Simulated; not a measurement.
The input, for the program:

```yaml
crystal:
  periodic: [false, false, false]
  atoms:
    - {symbol: N, position_ang: [-0.704780, 0.000000, 0.915942]}
    - {symbol: Mg, position_ang: [0.410534, 0.000000, -0.599600]}
    - {symbol: H, position_ang: [-0.105544, 0.000000, 1.730213]}
basis:
  gaussian: {orbitals: "6-31G*"}
magnetization: {spin_polarized: false, initial_magnetization: 2}
hamiltonian: {xc: hf}
output: {orbitals: {seedname: orbitals}}
```

```sh
$ dft run in.yaml --threads 1 --pin off --events-out ev --progress --plain --max-ram 2393MiB
```

Q: Roughly how long does this take on 1 thread of Intel Xeon, shared host, and how much host memory?

A: 0.27 s wall and 0.08 GiB.

```
305 factors; integrals over basis functions are off by at most 6.3e-4 eV
mean field evaluation 1: about -6925.4087 eV, gradient 2.0e1 eV
mean field evaluation 2: about -6925.4309 eV, gradient 2.0e1 eV
mean field evaluation 4: about -6926.7476 eV, gradient 3.6e0 eV
mean field evaluation 8: about -6926.8586 eV, gradient 1.3e-1 eV
mean field evaluation 16: about -6926.6011 eV, gradient 9.8e-1 eV
mean field evaluation 32: about -6926.2711 eV, gradient 3.1e-1 eV
mean field -6926.85894254 eV, -254.5573709447 hartree, gradient 1.9e-5 eV, S^2 2.000000; 3 other end points of the search recorded, 0 dependent functions left out
reference -6926.85894254 eV, -254.5573709447 hartree; 11, 9 occupied and 25, 27 virtual orbitals, 305 factors
Total energy: -6926.85894254 eV, -254.5573709447 hartree
```
